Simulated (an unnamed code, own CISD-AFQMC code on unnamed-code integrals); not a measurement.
C4H6, SMILES `CC1C=C1` (charge 0, multiplicity 1).

Cartesian coordinates (Å):
SMILES: CC1C=C1
```xyz
10

C     -1.2709    -0.1374    -0.1638
C      0.1117    -0.2564     0.4436
C      1.1514     0.8166     0.2732
C      1.3552    -0.2629    -0.4020
H     -1.2403     0.4456    -1.0866
H     -1.6851    -1.1220    -0.3985
H     -1.9637     0.3542     0.5249
H      0.1262    -0.8333     1.3703
H      1.4597     1.8118     0.5414
H      1.9558    -0.8162    -1.1024
```
Charge 0, multiplicity 1.

Frozen-core correlation energies in cc-pVDZ at a geometry from B3LYP-D3(BJ)/def2-TZVP, on an HF energy of -154.87345 Ha (<S^2> = 0.00). Wave-function levels are from the unnamed code, the walk from an own CISD-AFQMC code on the unnamed code integrals (time step 0.005/Ha, trial state from CCSD amplitudes, largest double 0.10).

```json
[
 {"level": "MP2", "correlation energy (mHa)": "-543.5"},
 {"level": "CCSD", "correlation energy (mHa)": "-585.3"},
 {"level": "CCSD(T)", "correlation energy (mHa)": "-606.4"}
]
```

Task: What correlation energy does phaseless AFQMC give, and where does it lie among these levels?

Result: -608.5 ± 0.4 mHa (one standard error). AFQMC minus each level: MP2 -65.0 mHa, CCSD -23.2 mHa, CCSD(T) -2.1 mHa.
